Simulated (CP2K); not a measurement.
# C2H8N2 (ethylhydrazine): GFN1-xTB

What is the vertical singlet–triplet gap of C2H8N2 (ethylhydrazine) at GFN1-xTB? 

The calculation is run with CP2K 2026.2.

1 further run of the same task is left out (set aside as unsound or not needed).

**1. Starting point**

C2H8N2 has 12 atoms, charge 0, and is taken as a singlet. As SMILES, `CCNN`. Geometry: relaxed at PBE0-D4/def2-TZVP. This is one conformer, not always the lowest.

Bond lengths: C1–C2 1.523 Å, C2–N3 1.451 Å, N3–N4 1.408 Å, C1–H5 1.094 Å, C1–H6 1.093 Å, C1–H7 1.094 Å, C2–H8 1.096 Å, C2–H9 1.095 Å, N3–H10 1.012 Å, N4–H11 1.017 Å, N4–H12 1.012 Å. Some angles: C1–C2–N3 116.2°, C2–N3–N4 116.0°, C1–C2–H8 109.9°, C1–C2–H9 109.4°, N3–C2–H8 107.6°, N3–C2–H9 106.8°, C2–C1–H5 111.0°, C2–C1–H6 110.7°, C2–C1–H7 112.3°, C2–N3–H10 110.6°.

**2. Energy and gradient at GFN1-xTB**

molecule.xyz reads:

```xyz
12

C     -1.291900     0.095700    -0.369700
C      0.025100     0.820700    -0.123100
N      0.951400     0.175800     0.788900
N      1.411800    -1.098300     0.403500
H     -1.846600    -0.036200     0.563600
H     -1.923000     0.664500    -1.057200
H     -1.144100    -0.891200    -0.817000
H      0.549600     0.975600    -1.072600
H     -0.178100     1.817000     0.283700
H      0.539500     0.084300     1.708600
H      0.702500    -1.631100    -0.094100
H      2.203700    -0.976900    -0.214600
```

job.py reads:

```python
import numpy as np
from ase.io import read
from ase.calculators.cp2k import CP2K

atoms = read("molecule.xyz")
atoms.set_cell([12.1, 11.4, 10.8])
atoms.center()
inp = """
&FORCE_EVAL
  METHOD Quickstep
  &DFT
    &QS
      METHOD XTB
      EPS_DEFAULT 1.0E-10
      &XTB
        GFN_TYPE 1
        CHECK_ATOMIC_CHARGES F
      &END XTB
    &END QS
    ! cluster boundary conditions
    &POISSON
      PERIODIC NONE
      POISSON_SOLVER ANALYTIC
    &END POISSON
    &SCF
      SCF_GUESS ATOMIC
      EPS_SCF 1.0E-07
      MAX_SCF 50
      &OT
        MINIMIZER DIIS
        PRECONDITIONER FULL_ALL
      &END OT
      &OUTER_SCF
        EPS_SCF 1.0E-07
        MAX_SCF 10
      &END OUTER_SCF
    &END SCF
    ! extra output
    &PRINT
      &MOMENTS
        PERIODIC F
        REFERENCE COM
        MAX_MOMENT 1
      &END MOMENTS
      &MO_CUBES
        NLUMO 1
        NHOMO -1
        WRITE_CUBE F
      &END MO_CUBES
      &HIRSHFELD OFF
      &END HIRSHFELD
    &END PRINT
  &END DFT
  &SUBSYS
  &END SUBSYS
&END FORCE_EVAL
"""
calc = CP2K(command="cp2k.psmp -s", label="gas", inp=inp, basis_set=None, basis_set_file=None, potential_file=None, pseudo_potential=None, xc=None, cutoff=None, max_scf=None, charge=None, uks=False,
            force_eval_method=None, print_level="LOW", poisson_solver=None, stress_tensor=False)
atoms.calc = calc
e = atoms.get_potential_energy()
f = atoms.get_forces()
print(f"energy = {e:.6f} eV")
print("forces (eV/angstrom):")
for s, v in zip(atoms.get_chemical_symbols(), f):
    print(f"{s:2s} {v[0]:10.5f} {v[1]:10.5f} {v[2]:10.5f}")
```

Launch:

```bash
OMP_NUM_THREADS=1 python job.py
```

Output:

```text
energy = -405.863736 eV
forces (eV/angstrom):
C    -0.42080   -0.33532    0.03772
C     0.16983    0.24207   -0.48275
N     0.15518    0.89623    0.27258
N     0.23320   -1.05648   -0.05067
H     0.08314    0.00870   -0.02708
H     0.12244    0.06741    0.06606
H     0.09907    0.06518    0.06521
H    -0.02780   -0.08382   -0.10166
H    -0.01637   -0.02202    0.11421
H    -0.29661   -0.18414    0.25111
H    -0.20203    0.21006    0.00812
H     0.10075    0.19211   -0.15285
```

gas.out:

```text
CP2K| version string:                                       CP2K version 2026.2
 CP2K| Input file name                                                   gas.inp

[... 22 lines left out ...]
 *** WARNING in qs_kind_types.F:2330 :: Information provided in the input ***
[... 66 lines left out ...]
  Core Hamiltonian energy:                                    -15.09966500367520
[... 2 lines left out ...]
  DFTB3 3rd order energy:                                      -0.00012002076886
[... 5 lines left out ...]
  outer SCF iter =    1 RMS gradient =   0.61E-07 energy =        -14.9152185109
[... 3 lines left out ...]
 TB_DIPOLE| Ref. Point [Bohr]      11.69525741      10.53577734       9.92046613
[... 2 lines left out ...]
 TB_DIPOLE| Derivative [a.u.]       0.00000000       0.00000000       0.00000000
[... 35 lines left out ...]
 -------------------------------------------------------------------------------
```

Run time: 0.93 s. Hardware: 1 thread of Arm Neoverse V1, shared host.

**3. The triplet**

molecule.xyz is that of step 2.

calc.py reads:

```python
import numpy as np
from ase.io import read
from ase.calculators.cp2k import CP2K

atoms = read("molecule.xyz")
atoms.set_cell([12.1, 11.4, 10.8])
atoms.center()
inp = """
&FORCE_EVAL
   METHOD QS
   &DFT
      MULTIPLICITY 3
      UKS T
      ! Quickstep
      &QS
         METHOD XTB
         EPS_DEFAULT 1.0E-10
         &XTB
            GFN_TYPE 1
            CHECK_ATOMIC_CHARGES F
         &END XTB
      &END QS
      &POISSON
         PERIODIC NONE
         POISSON_SOLVER ANALYTIC
      &END POISSON
      ! SCF settings
      &SCF
         SCF_GUESS ATOMIC
         EPS_SCF 1.0E-07
         MAX_SCF 40
         &OT
            MINIMIZER DIIS
            PRECONDITIONER FULL_SINGLE_INVERSE
         &END OT
         &OUTER_SCF
            EPS_SCF 1.0E-07
            MAX_SCF 10
         &END OUTER_SCF
      &END SCF
      &PRINT
         &MOMENTS
            PERIODIC F
            REFERENCE COM
            MAX_MOMENT 1
         &END MOMENTS
         &MO_CUBES
            NLUMO 5
            NHOMO -1
            WRITE_CUBE F
         &END MO_CUBES
         &HIRSHFELD OFF
         &END HIRSHFELD
      &END PRINT
   &END DFT
   &SUBSYS
   &END SUBSYS
&END FORCE_EVAL
"""
calculator = CP2K(command="cp2k.psmp -s", label="gas", inp=inp, basis_set=None, basis_set_file=None, potential_file=None, pseudo_potential=None, xc=None, cutoff=None, max_scf=None, charge=None, uks=False,
            force_eval_method=None, print_level="LOW", poisson_solver=None, stress_tensor=False)
atoms.calc = calculator
e = atoms.get_potential_energy()
f = atoms.get_forces()
print(f"energy = {e:.6f} eV")
print("forces (eV/angstrom):")
for s, v in zip(atoms.get_chemical_symbols(), f):
    print(f"{s:2s} {v[0]:10.5f} {v[1]:10.5f} {v[2]:10.5f}")
```

Launch:

```bash
OMP_NUM_THREADS=1 python calc.py
```

Output:

```text
energy = -397.715685 eV
forces (eV/angstrom):
C    -0.79421   -0.10352    0.18801
C     0.57520    0.26165   -0.05050
N    -1.13265   -0.39911   -0.74841
N     0.42102    0.59495    0.39975
H     0.10513    0.00307   -0.12217
H     0.20818   -0.01207    0.05578
H     0.27069   -0.09891   -0.07003
H    -0.00021   -0.31089   -0.09693
H    -0.02234   -0.19799    0.39634
H     0.38889    0.76503    0.92670
H    -0.56024   -0.06920   -0.97624
H     0.54053   -0.43300    0.09770
```

gas.out:

```text
CP2K| version string:                                       CP2K version 2026.2
 CP2K| Input file name                                                   gas.inp

[... 19 lines left out ...]
 *** WARNING in qs_kind_types.F:2330 :: Information provided in the input ***
[... 79 lines left out ...]
  Repulsive potential energy:                                   0.16390471158705
[... 5 lines left out ...]
  Total energy:                                               -14.61578308659710
[... 25 lines left out ...]
  Core Hamiltonian energy:                                    -14.78346496913283
[... 3 lines left out ...]
  Dispersion energy:                                           -0.00327462907629
[... 7 lines left out ...]
 TB_DIPOLE| Dipole type                                             non-periodic
[... 3 lines left out ...]
 TB_DIPOLE| Derivative [a.u.]       0.00000000       0.00000000       0.00000000
[... 42 lines left out ...]
 -------------------------------------------------------------------------------
```

Run time: 1.8 s. Hardware: 1 thread of Arm Neoverse V1, shared host.

**4. Outcome**

At GFN1-xTB:

| quantity | value |
| --- | --- |
| singlet: total energy | -14.91522 Eh |
| singlet: dipole moment (from atomic charges alone) | 0.97 D |
| singlet: HOMO energy | -10.58 eV |
| singlet: dispersion energy | -8.60 kJ/mol |
| triplet: total energy | -14.61578 Eh |
| triplet: dipole moment (from atomic charges alone) | 0.98 D |
| triplet: HOMO energy (highest over α and β) | -3.25 eV |
| triplet: dispersion energy | -8.60 kJ/mol |
| vertical energy of the triplet above the singlet | 8.148 eV |

The method runs without spin polarisation, so open shells lack the exchange term that lowers high spin: such gaps come out too high and can have the wrong sign. At this shape the triplet lies 8.15 eV (786 kJ/mol) above the singlet. The dipole (singlet) comes from point charges on the atoms alone, without atomic dipoles, so it is partial. The dipole (triplet) comes from point charges on the atoms alone, without atomic dipoles, so it is partial.
